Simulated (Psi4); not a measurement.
# C2H8Si (dimethylsilane): CCSD/def2-SVP

Aim: the vertical ionisation energy of C2H8Si (dimethylsilane) at CCSD/def2-SVP, from 2 runs. 

The calculation is run with Psi4 1.11.

2 further runs of the same task are left out: 2 set aside as unsound or not needed.

**1. Starting point**

The species is C2H8Si (11 atoms), meant as a singlet with charge 0. SMILES: `C[SiH2]C`. The shape is that of a PBE0-D4/def2-TZVP optimisation.

Bond lengths: C1–Si2 1.872 Å, Si2–C3 1.872 Å, C1–H4 1.092 Å, C1–H5 1.093 Å, C1–H6 1.093 Å, Si2–H7 1.491 Å, Si2–H8 1.491 Å, C3–H9 1.093 Å, C3–H10 1.092 Å, C3–H11 1.093 Å. Some angles: C1–Si2–C3 111.5°, C1–Si2–H7 109.5°, C1–Si2–H8 109.5°, C3–Si2–H7 109.5°, C3–Si2–H8 109.5°, Si2–C1–H4 111.0°, Si2–C1–H5 110.9°, Si2–C1–H6 110.9°, Si2–C3–H9 110.9°, Si2–C3–H10 111.0°.

**2. A single-point energy at CCSD/def2-SVP**

job.py reads:

```python
import psi4

psi4.set_memory(1600000000)
psi4.set_num_threads(1)
psi4.set_output_file('psi4.out', False)

m = psi4.geometry("""
0 1
C     -1.050200     0.967200    -0.661200
Si    -0.309200    -0.653200    -0.087600
C      1.346600    -0.392300     0.745700
H     -2.015800     0.806900    -1.146100
H     -0.391700     1.464600    -1.377800
H     -1.204900     1.644900     0.182100
H     -0.139900    -1.564200    -1.256100
H     -1.245100    -1.319300     0.863300
H      2.058200     0.075200     0.060400
H      1.772600    -1.342000     1.077400
H      1.244800     0.255200     1.620300
symmetry c1
no_reorient
no_com
""")

psi4.set_options({
    'basis': 'def2-SVP',
    'puream': True,
    'e_convergence': 1e-09,
    'd_convergence': 1e-08,
    'scf_type': 'pk',
    'num_frozen_docc': 7,
})

e, wfn = psi4.energy('ccsd', molecule=m, return_wfn=True)
print('E =', round(e, 9))
```

Launch:

```sh
$ python job.py
```

psi4.out:

```text
[...]
  Running in c1 symmetry.
[...]
  Nuclear repulsion =  114.158504220796615
[...]
  Multiplicity = 1
[...]
  Nalpha       = 17
  Nbeta        = 17
[...]
    Number of basis functions: 86
[...]
   @RHF iter   1:  -369.07881981964300   -5.96754e-01   4.78143e-03 ADIIS/DIIS
[...]
   @RHF iter  10:  -369.19228020102776   -1.19371e-12   1.77853e-09 DIIS
[...]
    Orbital Energies [Eh]
    ---------------------
    Doubly Occupied:
       1A    -68.738098     2A    -11.210626     3A    -11.210599
       4A     -6.110137     5A     -4.220389     6A     -4.220282
       7A     -4.220136     8A     -0.950968     9A     -0.919353
      10A     -0.669828    11A     -0.572584    12A     -0.568340
      13A     -0.547556    14A     -0.547357    15A     -0.452922
      16A     -0.448658    17A     -0.443208
[...]
  @RHF Final Energy:  -369.19228020102776
   => Energetics <=
    Nuclear Repulsion Energy =            114.1585042207966154
    One-Electron Energy =                -734.5994893268167516
    Two-Electron Energy =                 251.2487049049923087
    Total Energy =                       -369.1922802010277564
[...]
 Multipole Moments:
 ------------------------------------------------------------------------------------
     Multipole            Electronic (a.u.)      Nuclear  (a.u.)        Total (a.u.)
 ------------------------------------------------------------------------------------
 L = 1.  Multiply by 2.5417464519 to convert [e a0] to [Debye]
 Dipole X            :          4.7960324           -4.6717809            0.1242515
 Dipole Y            :         10.9785196          -10.7224950            0.2560246
 Dipole Z            :          1.3503090           -1.3150604            0.0352486
 Magnitude           :                                                    0.2867568
[...]
      * MP2 total energy                      = -369.592142769274460
[...]
      * CCSD total energy                     = -369.645431882819935
```

The script printed:

```text
E = -369.645431883
```

Run time: 19 s. Hardware: 1 thread of Intel Xeon Platinum 8259CL at 2.50GHz (Skylake/Cascade Lake), shared host; peak memory 0.54 GiB.

**3. The doublet cation, same level**

input.inp reads:

```
memory 1.6 GB

molecule m {
  1 2
  C     -1.050200     0.967200    -0.661200
  Si    -0.309200    -0.653200    -0.087600
  C      1.346600    -0.392300     0.745700
  H     -2.015800     0.806900    -1.146100
  H     -0.391700     1.464600    -1.377800
  H     -1.204900     1.644900     0.182100
  H     -0.139900    -1.564200    -1.256100
  H     -1.245100    -1.319300     0.863300
  H      2.058200     0.075200     0.060400
  H      1.772600    -1.342000     1.077400
  H      1.244800     0.255200     1.620300
  symmetry c1
  no_reorient
  no_com
}

set {
  basis           def2-SVP
  reference       uhf
  puream          true
  e_convergence   1e-09
  d_convergence   1e-08
  scf_type        pk
  num_frozen_docc 7
  maxiter         200
}

e_tot = energy('ccsd')
```

Launch:

```sh
$ psi4 input.inp input.out -n 1
```

input.out:

```text
[...]
  Running in c1 symmetry.
[...]
  Nuclear repulsion =  114.158504220796615
[...]
  Multiplicity = 2
[...]
  Nalpha       = 17
  Nbeta        = 16
[...]
    Number of basis functions: 86
[...]
   @UHF iter   1:  -368.65088829111073   -1.68822e-01   4.74139e-03 ADIIS/DIIS
[...]
   @UHF iter  17:  -368.78222898108135    3.63798e-12   7.26455e-09 DIIS
[...]
   @S^2 Observed:                8.021157072E-01
[...]
    Orbital Energies [Eh]
    ---------------------
    Alpha Occupied:
       1A    -69.015994     2A    -11.409149     3A    -11.409120
       4A     -6.389882     5A     -4.505750     6A     -4.496961
       7A     -4.496492     8A     -1.161474     9A     -1.115810
      10A     -0.982177    11A     -0.865177    12A     -0.763515
      13A     -0.744721    14A     -0.741744    15A     -0.740323
      16A     -0.701894    17A     -0.651907
    Alpha Virtual:
      18A     -0.044417    19A     -0.034805    20A     -0.019805
      21A      0.016603    22A      0.050243    23A      0.076495
      24A      0.081238    25A      0.094908    26A      0.105701
[...]
  @UHF Final Energy:  -368.78222898108135
   => Energetics <=
    Nuclear Repulsion Energy =            114.1585042207966154
    One-Electron Energy =                -726.5453502892644337
    Two-Electron Energy =                 243.6046170873864298
    Total Energy =                       -368.7822289810813459
  UHF NO Occupations:
  HONO-2 :   15  A 1.9996482
  HONO-1 :   16  A 1.9742531
[...]
 Multipole Moments:
 ------------------------------------------------------------------------------------
     Multipole            Electronic (a.u.)      Nuclear  (a.u.)        Total (a.u.)
 ------------------------------------------------------------------------------------
 L = 1.  Multiply by 2.5417464519 to convert [e a0] to [Debye]
 Dipole X            :          4.0904702           -4.6717809           -0.5813108
 Dipole Y            :          9.4945000          -10.7224950           -1.2279950
 Dipole Z            :          1.1504877           -1.3150604           -0.1645727
 Magnitude           :                                                    1.3685679
[...]
      * MP2 total energy                      = -369.164637374490894
[...]
      * CCSD total energy                     = -369.218876737257403
[...]
```

Wall time 70 s (1 thread of Intel Xeon Platinum 8259CL at 2.50GHz (Skylake/Cascade Lake), shared host); peak memory 0.58 GiB.

**4. Summary of results**

At CCSD/def2-SVP, 7 core orbitals frozen:

| quantity | value |
| --- | --- |
| singlet C2H8Si: total energy | -369.64543 Eh |
| singlet C2H8Si: HOMO energy (Hartree–Fock orbitals) | -12.06 eV |
| singlet C2H8Si: LUMO energy (Hartree–Fock orbitals) | 4.49 eV |
| singlet C2H8Si: HOMO–LUMO gap (Hartree–Fock orbitals) | 16.55 eV |
| singlet C2H8Si: correlation energy (7 core orbitals frozen) | -453.2 mEh |
| singlet C2H8Si: T1 diagnostic | 0.008 |
| doublet cation: total energy | -369.21888 Eh |
| doublet cation: HOMO energy (Hartree–Fock orbitals) (highest over α and β) | -17.64 eV |
| doublet cation: LUMO energy (Hartree–Fock orbitals) (lowest over α and β) | -9.97 eV |
| doublet cation: correlation energy (7 core orbitals frozen) | -436.6 mEh |
| doublet cation: ⟨S²⟩ of the reference determinant | 0.802 |
| doublet cation: T1 diagnostic | 0.032 |
| vertical ionisation energy (to the doublet cation) | 11.607 eV |

The vertical ionisation energy comes to 11.61 eV (268 kcal/mol).
